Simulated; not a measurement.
C4H8O, SMILES CC=COC, a single point in a Gaussian basis

With the Python package of the program (0.2.0).

Typed at the interpreter:
```pycon
>>> from pathlib import Path
>>> import dft as az
>>> from rdkit import Chem
>>> from rdkit.Chem import AllChem
>>> SETTINGS = {
...     'basis': 'STO-3G',
...     'xc': 'HF',
... }
>>> # start geometry from RDKit
>>> rd = Chem.AddHs(Chem.MolFromSmiles('CC=COC'))
>>> AllChem.EmbedMolecule(rd, randomSeed=555)
0
>>> AllChem.UFFOptimizeMolecule(rd)
0
>>> c4h8o = az.Crystal.molecule()
>>> for atom, xyz in zip(rd.GetAtoms(), rd.GetConformer().GetPositions()):
...     c4h8o = c4h8o.atom(atom.GetSymbol(), xyz.round(5).tolist())
...
>>> model = (
...     c4h8o.calculation()
...     .basis(gaussian=SETTINGS['basis'])
...     .functional(SETTINGS['xc'])
...     .orbitals()
... )
>>> res = model.run(threads=1, runs_dir='runs')
>>> r = res.report
>>> r['mean_field']['state']['spin_squared']
-3.907985046680551e-14
>>> print(f'E = {r["free_energy_ev"]:.6f} eV = {r["free_energy_ev"] / 27.211386246:.7f} Ha')
E = -6206.057874 eV = -228.0684203 Ha
>>> print('converged:', r['converged'], ' doubts:', r['published_state_doubts'] or 'none')
converged: True  doubts: none
>>> lines = Path(r['orbitals_path']).read_text().splitlines()
>>> field_of = lambda key: [line.split('=')[1].strip() for line in lines if line.startswith(key)]
>>> orbitals = [(27.211386 * float(e), s, float(n)) for e, s, n in zip(field_of('Ene='), field_of('Spin='), field_of('Occup='))]
>>> homo = max(e for e, _, n in orbitals if n > 0.5)
>>> lumo = min(e for e, _, n in orbitals if n < 0.5)
>>> print(f'HOMO {homo:.3f} eV, LUMO {lumo:.3f} eV, gap {lumo - homo:.3f} eV')
HOMO -6.766 eV, LUMO 8.952 eV, gap 15.718 eV
```

What to keep in mind:
- The settings weren't tested for convergence.
- The geometry is a force-field or estimated start, not a minimum of this method, and the basis set is short of its limit.
- Levels such as HOMO and LUMO are orbital energies: in Hartree-Fock the gap is too wide and the LUMO hangs on the basis.
- Wall time of the script: 0.9 s on 1 thread of Arm Neoverse V1, on a shared host, peak memory 0.19 GiB.
